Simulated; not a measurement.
# How the electronic dielectric constant ε∞ of 4H SiC moves with the method

No measured value is used here.

```json
[
 {"level (code)": "LDA", "value": "7.06 ± 0.02", "cell (Å³/atom)": "10.14"},
 {"level (code)": "PBE", "value": "7.12 ± 0.02", "cell (Å³/atom)": "10.50"},
 {"level (code)": "PBEsol", "value": "7.19 ± 0.02", "cell (Å³/atom)": "10.33"},
 {"level (code)": "r²SCAN", "value": "6.62", "cell (Å³/atom)": "10.33"}
]
```

For crystals that are not cubic the mean over three axes is given.  A ± on a computed value is a rough bar: the spread of its extrapolation, a floor set from checks against published values, or a statistical error. Each level is taken at its own relaxed cell. Cutoffs and k meshes differ between the levels. The program's density-functional and Hartree–Fock values are scalar-relativistic unless marked +SOC, with PAW data made under PBE.

The program is a first-principles code.
